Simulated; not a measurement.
in.yaml

```yaml
crystal:
  periodic: [false, false, false]
  atoms:
    - {symbol: Be, position_ang: [-0.295058, -0.002959, 0.000000]}
    - {symbol: H, position_ang: [4.653694, 0.046667, 0.000000]}
    - {symbol: H, position_ang: [-1.020143, 1.224333, -0.003200]}
    - {symbol: H, position_ang: [-0.995385, -1.244545, 0.003200]}
basis:
  gaussian: {orbitals: "6-31++G**"}
total_charge: -1
magnetization: {spin_polarized: false}
correlation: {method: ccsdt_q_b, electrons: outside_noble_gas}
output: {forces: true}
```

```sh
$ dft run in.yaml --threads 1 --pin off --events-out ev --progress --plain --max-ram 2393MiB
```

Log:

```
600 factors; integrals over basis functions are off by at most 2.1e-7 eV
mean field evaluation 1: about -440.1174 eV, gradient 1.4e1 eV
mean field evaluation 2: about -440.1178 eV, gradient 1.4e1 eV
mean field evaluation 4: about -441.7815 eV, gradient 8.5e-1 eV
mean field evaluation 8: about -441.7891 eV, gradient 6.0e-4 eV
mean field evaluation 16: about -441.7891 eV, gradient 1.2e-6 eV
mean field -441.78906197 eV, -16.2354485718 hartree, gradient 1.2e-6 eV, S^2 0.000000; 0 other end points of the search recorded, 0 dependent functions left out; unrestricted orbitals would lower it
1 core orbitals not correlated: weight in the atoms' cores, before any rotation towards them, 1.000 or more for the frozen orbitals, at most 0.000 for the correlated occupied ones
reference -441.78906197 eV, -16.2354485718 hartree; 3, 3 occupied and 33, 33 virtual orbitals, 600 factors
second order -1.82416690 eV of doubles, -0.00000000 eV of singles
cycle   1  -2.22372761 eV  change   -4.0e-1 eV  update   7.4e-2
cycle   2  -2.43357563 eV  change   -2.1e-1 eV  update   4.4e-2
cycle   3  -2.50897897 eV  change   -7.5e-2 eV  update   3.7e-2
cycle   4  -2.53292009 eV  change   -2.4e-2 eV  update   2.3e-2
cycle   5  -2.53895223 eV  change   -6.0e-3 eV  update   1.6e-2
cycle   6  -2.55267355 eV  change   -1.4e-2 eV  update   1.2e-2
cycle   7  -2.55631499 eV  change   -3.6e-3 eV  update   5.1e-3
cycle   8  -2.55754489 eV  change   -1.2e-3 eV  update   2.5e-3
cycle   9  -2.55819143 eV  change   -6.5e-4 eV  update   1.2e-3
cycle  10  -2.55831820 eV  change   -1.3e-4 eV  update   7.2e-4
cycle  11  -2.55827945 eV  change    3.9e-5 eV  update   3.0e-4
cycle  12  -2.55835975 eV  change   -8.0e-5 eV  update   1.5e-4
cycle  13  -2.55830770 eV  change    5.2e-5 eV  update   9.5e-5
cycle  14  -2.55832999 eV  change   -2.2e-5 eV  update   4.0e-5
cycle  15  -2.55835077 eV  change   -2.1e-5 eV  update   2.4e-5
cycle  16  -2.55835643 eV  change   -5.7e-6 eV  update   6.5e-6
cycle  17  -2.55835682 eV  change   -4.0e-7 eV  update   3.4e-6
cycle  18  -2.55835621 eV  change    6.2e-7 eV  update   1.8e-6
cycle  19  -2.55835624 eV  change   -3.4e-8 eV  update   8.0e-7
cycle  20  -2.55835634 eV  change   -1.0e-7 eV  update   4.7e-7
perturbative correction 0.00004689 eV, 0.0000017232 hartree
the calculation of the forces begins
Total energy: -444.34737142 eV, -16.3294647102 hartree
Atom 0 at    -0.295058    -0.002959     0.000000 Å, force    -2.119461    -0.021254    -0.000000 eV/Å
Atom 1 at     4.653694     0.046667     0.000000 Å, force    -0.219181    -0.002198    -0.000000 eV/Å
Atom 2 at    -1.020143     1.224333    -0.003200 Å, force     1.172942    -0.349394     0.000936 eV/Å
Atom 3 at    -0.995385    -1.244545     0.003200 Å, force     1.165699     0.372846    -0.000936 eV/Å
Dipole moment:    -2.896666    -0.029048     0.000000 e Å
```

Forces (eV/Å):
```
Be  -2.119 -0.021  0.000
H   -0.219 -0.002  0.000
H    1.173 -0.349  0.001
H    1.166  0.373 -0.001
```

The T1 diagnostic is 0.071.

Ran on 1 thread of Arm Neoverse V1, shared host: 17 s wall, 0.38 GiB peak host memory.
